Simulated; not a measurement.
# C2H4OS: geometry at several levels, part 2 of 3

Wanted for C2H4OS: geometry at several levels.

Gaussian bases. The steps go on from the part before.

### Step 5. Relaxation, LDA/def2-SVP

Input file input.yaml:

```yaml
crystal:
  periodic: [false, false, false]
  atoms:
    - { symbol: C, position_ang: [-1.81722393, 0.66181455, 0.13421007] }
    - { symbol: S, position_ang: [-0.5116759, -0.59364071, -0.08794467] }
    - { symbol: C, position_ang: [0.94012897, 0.44502706, 0.0539979] }
    - { symbol: O, position_ang: [2.07614108, 0.04249269, -0.02682595] }
    - { symbol: H, position_ang: [-2.78192307, 0.12242584, 0.0887069] }
    - { symbol: H, position_ang: [-1.79760056, 1.41443786, -0.67751796] }
    - { symbol: H, position_ang: [-1.73260338, 1.15659556, 1.12076655] }
    - { symbol: H, position_ang: [0.66384679, 1.52706716, 0.22999716] }
basis:
  gaussian: { orbitals: def2-SVP }
hamiltonian:
  xc: lda
relax:
  f_tol: 0.002
  max_steps: 150
```

Started as:

```console
$ dft run input.yaml --threads 2 --pin off --max-ram 5120MiB --backend cpu --events-out ev --progress --plain --runs-dir out
```

What it wrote:

```text
Warning: RAYON_NUM_THREADS=2 ignored (pool sized by the plan → 2); use --threads N
The last accepted step is kept in <dir> (removed where the run ends without a failure and the disk answers)
Engine: dft, x86_64-unknown-linux-gnu
Functional definition: SPW92
  exchange = slater_x
  correlation = pw_c
896 factors; their error is unknown
mean field evaluation 1: about -14932.5551 eV, gradient 6.7e1 eV
mean field evaluation 2: about -14877.9490 eV, gradient 1.6e2 eV
mean field evaluation 4: about -14942.3055 eV, gradient 1.7e1 eV
mean field evaluation 8: about -14942.8756 eV, gradient 1.6e-1 eV
mean field evaluation 16: about -14942.8330 eV, gradient 3.0e-4 eV
mean field -14942.83298172 eV, -549.1389834621 hartree, gradient 4.3e-5 eV, S^2 0.000000; 0 other end points of the search recorded, 0 dependent functions left out
the calculation of the forces begins
reference -14942.83300554 eV, -549.1389843377 hartree; 20, 20 occupied and 60, 60 virtual orbitals, 896 factors
relax step   1: F+E_penalty+E_count = -14942.83298172 eV  Δ(F+E_penalty+E_count) = +0.000e0 eV  max|allowed force component| = 7.373e-1 eV/Å  Δτ_max = 0.0000 Å  (27 SCF iters, accepted)
these checks for a lower state are left out or cut short: starts, cluster_reference, orbital_swaps, neighbouring_geometries, increment
896 factors; their error is unknown
mean field -14942.84535115 eV, -549.1394380304 hartree, gradient 1.4e-5 eV, S^2 0.000000; 0 other end points of the search recorded, 0 dependent functions left out
the calculation of the forces begins
reference -14942.84537482 eV, -549.1394389004 hartree; 20, 20 occupied and 60, 60 virtual orbitals, 896 factors
relax step   2: F+E_penalty+E_count = -14942.84535115 eV  Δ(F+E_penalty+E_count) = -1.237e-2 eV  max|allowed force component| = 3.778e-1 eV/Å  Δτ_max = 0.0409 Å  (30 SCF iters, accepted)
these checks for a lower state are left out or cut short: starts, cluster_reference, orbital_swaps, neighbouring_geometries, increment
896 factors; their error is unknown
mean field evaluation 32: about -14942.8475 eV, gradient 1.4e-5 eV
mean field -14942.84752088 eV, -549.1395177665 hartree, gradient 1.4e-5 eV, S^2 0.000000; 0 other end points of the search recorded, 0 dependent functions left out
the calculation of the forces begins
reference -14942.84754456 eV, -549.1395186366 hartree; 20, 20 occupied and 60, 60 virtual orbitals, 896 factors
relax step   3: F+E_penalty+E_count = -14942.84752088 eV  Δ(F+E_penalty+E_count) = -2.170e-3 eV  max|allowed force component| = 1.744e-1 eV/Å  Δτ_max = 0.0113 Å  (30 SCF iters, accepted)
these checks for a lower state are left out or cut short: starts, cluster_reference, orbital_swaps, neighbouring_geometries, increment
896 factors; their error is unknown
mean field -14942.84811686 eV, -549.1395396684 hartree, gradient 1.5e-5 eV, S^2 0.000000; 0 other end points of the search recorded, 0 dependent functions left out
the calculation of the forces begins
reference -14942.84814054 eV, -549.1395405384 hartree; 20, 20 occupied and 60, 60 virtual orbitals, 896 factors
relax step   4: F+E_penalty+E_count = -14942.84811686 eV  Δ(F+E_penalty+E_count) = -5.960e-4 eV  max|allowed force component| = 1.554e-1 eV/Å  Δτ_max = 0.0187 Å  (30 SCF iters, accepted)
these checks for a lower state are left out or cut short: starts, cluster_reference, orbital_swaps, neighbouring_geometries, increment
896 factors; their error is unknown
mean field -14942.84919463 eV, -549.1395792758 hartree, gradient 1.3e-5 eV, S^2 0.000000; 0 other end points of the search recorded, 0 dependent functions left out
the calculation of the forces begins
reference -14942.84921831 eV, -549.1395801461 hartree; 20, 20 occupied and 60, 60 virtual orbitals, 896 factors
relax step   5: F+E_penalty+E_count = -14942.84919463 eV  Δ(F+E_penalty+E_count) = -1.078e-3 eV  max|allowed force component| = 6.833e-2 eV/Å  Δτ_max = 0.0076 Å  (30 SCF iters, accepted)
these checks for a lower state are left out or cut short: starts, cluster_reference, orbital_swaps, neighbouring_geometries, increment
896 factors; their error is unknown
mean field -14942.84953805 eV, -549.1395918961 hartree, gradient 1.4e-5 eV, S^2 0.000000; 0 other end points of the search recorded, 0 dependent functions left out
the calculation of the forces begins
reference -14942.84956171 eV, -549.1395927657 hartree; 20, 20 occupied and 60, 60 virtual orbitals, 896 factors
relax step   6: F+E_penalty+E_count = -14942.84953805 eV  Δ(F+E_penalty+E_count) = -3.434e-4 eV  max|allowed force component| = 1.472e-2 eV/Å  Δτ_max = 0.0338 Å  (28 SCF iters, accepted)
these checks for a lower state are left out or cut short: starts, cluster_reference, orbital_swaps, neighbouring_geometries, increment
896 factors; their error is unknown
mean field -14942.84957072 eV, -549.1395930968 hartree, gradient 1.5e-5 eV, S^2 0.000000; 0 other end points of the search recorded, 0 dependent functions left out
the calculation of the forces begins
reference -14942.84959439 eV, -549.1395939665 hartree; 20, 20 occupied and 60, 60 virtual orbitals, 896 factors
relax step   7: F+E_penalty+E_count = -14942.84957072 eV  Δ(F+E_penalty+E_count) = -3.267e-5 eV  max|allowed force component| = 1.647e-2 eV/Å  Δτ_max = 0.0021 Å  (24 SCF iters, accepted)
these checks for a lower state are left out or cut short: starts, cluster_reference, orbital_swaps, neighbouring_geometries, increment
896 factors; their error is unknown
mean field evaluation 64: about -14942.8505 eV, gradient 4.3e-4 eV
mean field -14942.85054540 eV, -549.1396289157 hartree, gradient 1.8e-5 eV, S^2 0.000000; 0 other end points of the search recorded, 0 dependent functions left out
the calculation of the forces begins
reference -14942.85056904 eV, -549.1396297844 hartree; 20, 20 occupied and 60, 60 virtual orbitals, 896 factors
relax step   8: F+E_penalty+E_count = -14942.85054540 eV  Δ(F+E_penalty+E_count) = -9.747e-4 eV  max|allowed force component| = 1.004e-2 eV/Å  Δτ_max = 0.0519 Å  (28 SCF iters, accepted)
these checks for a lower state are left out or cut short: starts, cluster_reference, orbital_swaps, neighbouring_geometries, increment
896 factors; their error is unknown
mean field -14942.85152460 eV, -549.1396649007 hartree, gradient 2.2e-5 eV, S^2 0.000000; 0 other end points of the search recorded, 0 dependent functions left out
the calculation of the forces begins
reference -14942.85154813 eV, -549.1396657651 hartree; 20, 20 occupied and 60, 60 virtual orbitals, 896 factors
relax step   9: F+E_penalty+E_count = -14942.85152460 eV  Δ(F+E_penalty+E_count) = -9.792e-4 eV  max|allowed force component| = 1.515e-1 eV/Å  Δτ_max = 0.0652 Å  (29 SCF iters, accepted)
these checks for a lower state are left out or cut short: starts, cluster_reference, orbital_swaps, neighbouring_geometries, increment
896 factors; their error is unknown
mean field -14942.85233294 eV, -549.1396946066 hartree, gradient 1.4e-5 eV, S^2 0.000000; 0 other end points of the search recorded, 0 dependent functions left out
the calculation of the forces begins
reference -14942.85235645 eV, -549.1396954704 hartree; 20, 20 occupied and 60, 60 virtual orbitals, 896 factors
relax step  10: F+E_penalty+E_count = -14942.85233294 eV  Δ(F+E_penalty+E_count) = -8.083e-4 eV  max|allowed force component| = 1.421e-1 eV/Å  Δτ_max = 0.0127 Å  (31 SCF iters, accepted)
these checks for a lower state are left out or cut short: starts, cluster_reference, orbital_swaps, neighbouring_geometries, increment
896 factors; their error is unknown
mean field -14942.85513602 eV, -549.1397976177 hartree, gradient 1.5e-5 eV, S^2 0.000000; 0 other end points of the search recorded, 0 dependent functions left out
the calculation of the forces begins
reference -14942.85515939 eV, -549.1397984766 hartree; 20, 20 occupied and 60, 60 virtual orbitals, 896 factors
relax step  11: F+E_penalty+E_count = -14942.85513602 eV  Δ(F+E_penalty+E_count) = -2.803e-3 eV  max|allowed force component| = 3.779e-1 eV/Å  Δτ_max = 0.1824 Å  (34 SCF iters, accepted)
these checks for a lower state are left out or cut short: starts, cluster_reference, orbital_swaps, neighbouring_geometries, increment
896 factors; their error is unknown
mean field evaluation 96: about -14942.7433 eV, gradient 1.8e-5 eV
mean field -14942.74330318 eV, -549.1356878366 hartree, gradient 1.8e-5 eV, S^2 0.000000; 0 other end points of the search recorded, 0 dependent functions left out
the calculation of the forces begins
reference -14942.74332678 eV, -549.1356887038 hartree; 20, 20 occupied and 60, 60 virtual orbitals, 896 factors
relax step  12: F+E_penalty+E_count = -14942.74330318 eV  Δ(F+E_penalty+E_count) = +1.118e-1 eV  max|allowed force component| = 1.798e0 eV/Å  Δτ_max = 0.1705 Å  (35 SCF iters, rejected (line search))
these checks for a lower state are left out or cut short: starts, cluster_reference, orbital_swaps, neighbouring_geometries, increment
896 factors; their error is unknown
mean field -14942.87077154 eV, -549.1403722125 hartree, gradient 1.8e-5 eV, S^2 0.000000; 0 other end points of the search recorded, 0 dependent functions left out
the calculation of the forces begins
reference -14942.87079503 eV, -549.1403730757 hartree; 20, 20 occupied and 60, 60 virtual orbitals, 896 factors
relax step  13: F+E_penalty+E_count = -14942.87077154 eV  Δ(F+E_penalty+E_count) = -1.564e-2 eV  max|allowed force component| = 1.021e-1 eV/Å  Δτ_max = 0.0853 Å  (29 SCF iters, accepted)
these checks for a lower state are left out or cut short: starts, cluster_reference, orbital_swaps, neighbouring_geometries, increment
896 factors; their error is unknown
mean field -14942.87802338 eV, -549.1406387128 hartree, gradient 1.3e-5 eV, S^2 0.000000; 0 other end points of the search recorded, 0 dependent functions left out
the calculation of the forces begins
reference -14942.87804676 eV, -549.1406395719 hartree; 20, 20 occupied and 60, 60 virtual orbitals, 896 factors
relax step  14: F+E_penalty+E_count = -14942.87802338 eV  Δ(F+E_penalty+E_count) = -7.252e-3 eV  max|allowed force component| = 7.873e-2 eV/Å  Δτ_max = 0.0846 Å  (29 SCF iters, accepted)
these checks for a lower state are left out or cut short: starts, cluster_reference, orbital_swaps, neighbouring_geometries, increment
896 factors; their error is unknown
mean field -14942.88232984 eV, -549.1407969724 hartree, gradient 2.2e-5 eV, S^2 0.000000; 0 other end points of the search recorded, 0 dependent functions left out
the calculation of the forces begins
reference -14942.88235298 eV, -549.1407978226 hartree; 20, 20 occupied and 60, 60 virtual orbitals, 896 factors
relax step  15: F+E_penalty+E_count = -14942.88232984 eV  Δ(F+E_penalty+E_count) = -4.306e-3 eV  max|allowed force component| = 7.804e-2 eV/Å  Δτ_max = 0.1049 Å  (29 SCF iters, accepted)
these checks for a lower state are left out or cut short: starts, cluster_reference, orbital_swaps, neighbouring_geometries, increment
896 factors; their error is unknown
mean field -14942.88219226 eV, -549.1407919161 hartree, gradient 1.0e-5 eV, S^2 0.000000; 0 other end points of the search recorded, 0 dependent functions left out
the calculation of the forces begins
reference -14942.88221537 eV, -549.1407927653 hartree; 20, 20 occupied and 60, 60 virtual orbitals, 896 factors
relax step  16: F+E_penalty+E_count = -14942.88219226 eV  Δ(F+E_penalty+E_count) = +1.376e-4 eV  max|allowed force component| = 1.266e-1 eV/Å  Δτ_max = 0.0901 Å  (29 SCF iters, rejected (line search))
these checks for a lower state are left out or cut short: starts, cluster_reference, orbital_swaps, neighbouring_geometries, increment
896 factors; their error is unknown
mean field evaluation 128: about -14942.8845 eV, gradient 3.7e-5 eV
mean field -14942.88450140 eV, -549.1408767755 hartree, gradient 1.4e-5 eV, S^2 0.000000; 0 other end points of the search recorded, 0 dependent functions left out
the calculation of the forces begins
reference -14942.88452456 eV, -549.1408776267 hartree; 20, 20 occupied and 60, 60 virtual orbitals, 896 factors
relax step  17: F+E_penalty+E_count = -14942.88450140 eV  Δ(F+E_penalty+E_count) = -2.172e-3 eV  max|allowed force component| = 1.402e-2 eV/Å  Δτ_max = 0.0450 Å  (28 SCF iters, accepted)
these checks for a lower state are left out or cut short: starts, cluster_reference, orbital_swaps, neighbouring_geometries, increment
896 factors; their error is unknown
mean field -14942.88498033 eV, -549.1408943758 hartree, gradient 1.4e-5 eV, S^2 0.000000; 0 other end points of the search recorded, 0 dependent functions left out
the calculation of the forces begins
reference -14942.88500348 eV, -549.1408952267 hartree; 20, 20 occupied and 60, 60 virtual orbitals, 896 factors
relax step  18: F+E_penalty+E_count = -14942.88498033 eV  Δ(F+E_penalty+E_count) = -4.789e-4 eV  max|allowed force component| = 4.393e-3 eV/Å  Δτ_max = 0.0270 Å  (28 SCF iters, accepted)
these checks for a lower state are left out or cut short: starts, cluster_reference, orbital_swaps, neighbouring_geometries, increment
896 factors; their error is unknown
mean field -14942.88489188 eV, -549.1408911253 hartree, gradient 1.4e-5 eV, S^2 0.000000; 0 other end points of the search recorded, 0 dependent functions left out
the calculation of the forces begins
reference -14942.88491503 eV, -549.1408919761 hartree; 20, 20 occupied and 60, 60 virtual orbitals, 896 factors
relax step  19: F+E_penalty+E_count = -14942.88489188 eV  Δ(F+E_penalty+E_count) = +8.845e-5 eV  max|allowed force component| = 5.263e-2 eV/Å  Δτ_max = 0.0220 Å  (29 SCF iters, rejected (line search))
these checks for a lower state are left out or cut short: starts, cluster_reference, orbital_swaps, neighbouring_geometries, increment
896 factors; their error is unknown
mean field -14942.88500401 eV, -549.1408952462 hartree, gradient 1.4e-5 eV, S^2 0.000000; 0 other end points of the search recorded, 0 dependent functions left out
the calculation of the forces begins
reference -14942.88502715 eV, -549.1408960967 hartree; 20, 20 occupied and 60, 60 virtual orbitals, 896 factors
relax step  20: F+E_penalty+E_count = -14942.88500401 eV  Δ(F+E_penalty+E_count) = -2.368e-5 eV  max|allowed force component| = 3.570e-2 eV/Å  Δτ_max = 0.0109 Å  (29 SCF iters, accepted)
these checks for a lower state are left out or cut short: starts, cluster_reference, orbital_swaps, neighbouring_geometries, increment
896 factors; their error is unknown
mean field -14942.88508779 eV, -549.1408983249 hartree, gradient 1.4e-5 eV, S^2 0.000000; 0 other end points of the search recorded, 0 dependent functions left out
the calculation of the forces begins
reference -14942.88511093 eV, -549.1408991755 hartree; 20, 20 occupied and 60, 60 virtual orbitals, 896 factors
relax step  21: F+E_penalty+E_count = -14942.88508779 eV  Δ(F+E_penalty+E_count) = -8.378e-5 eV  max|allowed force component| = 1.620e-3 eV/Å  Δτ_max = 0.0053 Å  (29 SCF iters, accepted)
these checks for a lower state are left out or cut short: starts, cluster_reference, orbital_swaps, neighbouring_geometries, increment
896 factors; their error is unknown
mean field evaluation 160: about -14942.9276 eV, gradient 2.4e-1 eV
mean field -14942.88509260 eV, -549.1408985018 hartree, gradient 2.5e-5 eV, S^2 0.000000; 0 other end points of the search recorded, 0 dependent functions left out
the calculation of the forces begins
reference -14942.88511574 eV, -549.1408993523 hartree; 20, 20 occupied and 60, 60 virtual orbitals, 896 factors
relax step  22: F+E_penalty+E_count = -14942.88509260 eV  Δ(F+E_penalty+E_count) = -4.813e-6 eV  max|allowed force component| = 1.237e-3 eV/Å  Δτ_max = 0.0040 Å  (23 SCF iters, accepted)
896 factors; their error is unknown
mean field -14942.88509260 eV, -549.1408985018 hartree, gradient 2.5e-5 eV, S^2 0.000000; 1 other end points of the search recorded, 0 dependent functions left out
the calculation of the forces begins
reference -14942.88511574 eV, -549.1408993523 hartree; 20, 20 occupied and 60, 60 virtual orbitals, 896 factors
Total energy: -14942.88511574 eV, -549.1408993523 hartree
Atom 0 at    -1.798145     0.686941    -0.001823 Å, force    -0.000760     0.000400     0.000387 eV/Å
Atom 1 at    -0.483780    -0.378457    -0.602995 Å, force    -0.000559    -0.000026    -0.000375 eV/Å
Atom 2 at     0.907072     0.393716     0.177428 Å, force     0.001081     0.000486     0.000797 eV/Å
Atom 3 at     2.042363     0.027031     0.070850 Å, force    -0.000925     0.000474     0.000182 eV/Å
Atom 4 at    -2.530615     0.104240     0.592564 Å, force     0.000984     0.000948    -0.000889 eV/Å
Atom 5 at    -2.318294     1.179292    -0.848220 Å, force     0.000757    -0.000815     0.001237 eV/Å
Atom 6 at    -1.352624     1.473609     0.650806 Å, force    -0.000738    -0.000443    -0.000446 eV/Å
Atom 7 at     0.573113     1.289847     0.796779 Å, force     0.000161    -0.001024    -0.000893 eV/Å
Dipole moment:    -0.645351     0.300436     0.129175 e Å
```

It took 14 s on 2 threads of AMD EPYC 7R43 (Zen 3), shared host; peak memory 0.16 GiB.

Step by step:

| step | energy from step 1 (eV) | largest force component (eV/Å) |
| --- | --- | --- |
| 1 | 0.0000 | 0.7373 |
| 2 | -0.0124 | 0.3778 |
| 3 | -0.0145 | 0.1744 |
| 4 | -0.0151 | 0.1554 |
| 5 | -0.0162 | 0.0683 |
| 6 | -0.0166 | 0.0147 |
| 7 | -0.0166 | 0.0165 |
| 8 | -0.0176 | 0.0100 |
| 9 | -0.0185 | 0.1515 |
| 10 | -0.0194 | 0.1421 |
| 11 | -0.0222 | 0.3779 |
| 12 | 0.0897 | 1.7977 |
| 13 | -0.0378 | 0.1021 |
| 14 | -0.0450 | 0.0787 |
| 15 | -0.0493 | 0.0780 |
| 16 | -0.0492 | 0.1266 |
| 17 | -0.0515 | 0.0140 |
| 18 | -0.0520 | 0.0044 |
| 19 | -0.0519 | 0.0526 |
| 20 | -0.0520 | 0.0357 |
| 21 | -0.0521 | 0.0016 |
| 22 | -0.0521 | 0.0012 |

Step 1 is the start. Steps 12, 16, 19 were tried and not accepted.

Before: Bond lengths: C1–S2 1.825 Å, S2–C3 1.791 Å, C3–O4 1.208 Å, C1–H5 1.106 Å, C1–H6 1.107 Å, C1–H7 1.107 Å, C3–H8 1.131 Å. Angles: C1–S2–C3 99.9°, S2–C1–H5 106.5°, S2–C1–H6 111.5°, S2–C1–H7 111.2°, H5–C1–H6 108.5°, H5–C1–H7 108.7°, H6–C1–H7 110.4°, S2–C3–O4 124.3°, S2–C3–H8 111.7°, O4–C3–H8 124.0°.

After: Bond lengths: C1–S2 1.796 Å, S2–C3 1.772 Å, C3–O4 1.198 Å, C1–H5 1.109 Å, C1–H6 1.109 Å, C1–H7 1.115 Å, C3–H8 1.139 Å. Angles: C1–S2–C3 99.7°, S2–C1–H5 110.6°, S2–C1–H6 110.6°, S2–C1–H7 108.8°, H5–C1–H6 109.4°, H5–C1–H7 108.7°, H6–C1–H7 108.7°, S2–C3–O4 124.8°, S2–C3–H8 110.6°, O4–C3–H8 124.5°.

### Step 6. Relaxation, PBE-D4/def2-SVP

input.yaml: that of step 5 with these lines changed.

```diff
@@ -14,3 +14,4 @@
 hamiltonian:
-  xc: lda
+  xc: pbe
+  dispersion: d4
 relax:
```

Started as:

```console
$ dft run input.yaml --threads 2 --pin off --max-ram 5120MiB --backend cpu --events-out ev --progress --plain --runs-dir out
```

What it wrote, shortened:

```text
Warning: RAYON_NUM_THREADS=2 ignored (pool sized by the plan → 2); use --threads N
[...]
[... 1 set-up line as earlier in the session ...]
[...]
896 factors; their error is unknown
[...]
mean field -15005.28027598 eV, -551.4338791981 hartree, gradient 4.0e-5 eV, S^2 0.000000; 0 other end points of the search recorded, 0 dependent functions left out
[...]
reference -15005.28030138 eV, -551.4338801315 hartree; 20, 20 occupied and 60, 60 virtual orbitals, 896 factors
[...]
Atom 3 at     2.071919     0.018105     0.052983 Å, force    -0.000312     0.000429     0.000202 eV/Å
Atom 4 at    -2.546182     0.096981     0.594841 Å, force     0.000495     0.000416    -0.000285 eV/Å
Atom 5 at    -2.343085     1.169682    -0.846188 Å, force     0.000571    -0.000263     0.000612 eV/Å
Atom 6 at    -1.395228     1.484932     0.656188 Å, force    -0.000215    -0.000027    -0.000197 eV/Å
Atom 7 at     0.623690     1.293499     0.797880 Å, force    -0.000425     0.000706     0.000483 eV/Å
Dipole moment:    -0.623047     0.313722     0.145669 e Å
```

Run time: 32 s. Hardware: 2 threads of AMD EPYC 7R43 (Zen 3), shared host; peak memory 0.16 GiB.

Step by step:

| step | energy from step 1 (eV) | largest force component (eV/Å) |
| --- | --- | --- |
| 1 | 0.0000 | 0.0255 |
| 2 | -0.0001 | 0.0212 |
| 3 | 0.0000 | 0.0326 |
| 4 | -0.0001 | 0.0064 |
| 5 | -0.0001 | 0.0079 |
| 6 | -0.0001 | 0.0219 |
| 7 | -0.0001 | 0.0377 |
| 8 | -0.0001 | 0.0711 |
| 9 | -0.0002 | 0.0622 |
| 10 | -0.0002 | 0.0489 |
| 11 | -0.0003 | 0.0451 |
| 12 | -0.0002 | 0.1393 |
| 13 | -0.0004 | 0.0497 |
| 14 | -0.0007 | 0.1175 |
| 15 | -0.0009 | 0.1066 |
| 16 | -0.0015 | 0.0321 |
| 17 | -0.0026 | 0.1315 |
| 18 | -0.0043 | 0.1156 |
| 19 | -0.0094 | 0.1544 |
| 20 | -0.0099 | 0.2358 |
| 21 | -0.0154 | 0.0268 |
| 22 | -0.0099 | 0.2629 |
| 23 | -0.0160 | 0.0471 |
| 24 | -0.0138 | 0.2409 |
| 25 | -0.0169 | 0.0204 |
| 26 | -0.0174 | 0.0213 |
| 27 | -0.0175 | 0.0283 |
| 28 | -0.0176 | 0.0182 |
| 29 | -0.0176 | 0.0015 |
| 30 | -0.0176 | 0.0043 |
| 31 | -0.0176 | 0.0219 |
| 32 | -0.0176 | 0.0019 |

Step 1 is the start. Steps 3, 12, 22, 24, 31 were tried and not accepted.

Before: Bond lengths: C1–S2 1.825 Å, S2–C3 1.791 Å, C3–O4 1.208 Å, C1–H5 1.106 Å, C1–H6 1.107 Å, C1–H7 1.107 Å, C3–H8 1.131 Å. Angles: C1–S2–C3 99.9°, S2–C1–H5 106.5°, S2–C1–H6 111.5°, S2–C1–H7 111.2°, H5–C1–H6 108.5°, H5–C1–H7 108.7°, H6–C1–H7 110.4°, S2–C3–O4 124.3°, S2–C3–H8 111.7°, O4–C3–H8 124.0°.

After: Bond lengths: C1–S2 1.820 Å, S2–C3 1.794 Å, C3–O4 1.206 Å, C1–H5 1.106 Å, C1–H6 1.106 Å, C1–H7 1.111 Å, C3–H8 1.133 Å. Angles: C1–S2–C3 100.5°, S2–C1–H5 110.0°, S2–C1–H6 110.0°, S2–C1–H7 109.4°, H5–C1–H6 109.6°, H5–C1–H7 108.9°, H6–C1–H7 108.9°, S2–C3–O4 124.3°, S2–C3–H8 111.3°, O4–C3–H8 124.3°.

[end of part 2 of 3]
